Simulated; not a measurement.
The input, for the program:

```yaml
crystal:
  periodic: [false, false, false]
  atoms:
    - {symbol: Se, position_ang: [0.000000, 0.000000, 0.000000]}
    - {symbol: Li, position_ang: [0.000000, 0.000000, 3.591000]}
basis:
  gaussian: {orbitals: def2-SVPD}
total_charge: 1
magnetization: {spin_polarized: false, initial_magnetization: 2}
hamiltonian: {xc: {name: PBE0}, pseudopotentials: {relativity: none}}
correlation: {method: sc_nevpt2, electrons: outside_noble_gas}
```

```sh
$ dft run in.yaml --threads 1 --pin off --events-out ev --progress --plain --max-ram 2393MiB
```

(1) One thing in this input was set wrong on purpose, beside settings that are merely unusual. What is the gravest fault, and what does the program do?

## Answers

(1) Method needs an active space. How the run ends: refused.
```
Error: this correlation method needs an active space: name one as the reference
```

The CCSD(T)/def2-SVPD run behind this (2 atoms in its input) lasted 0.03 s of wall time on one thread of Arm Neoverse V1. The host was shared with other jobs. The program was a development build.
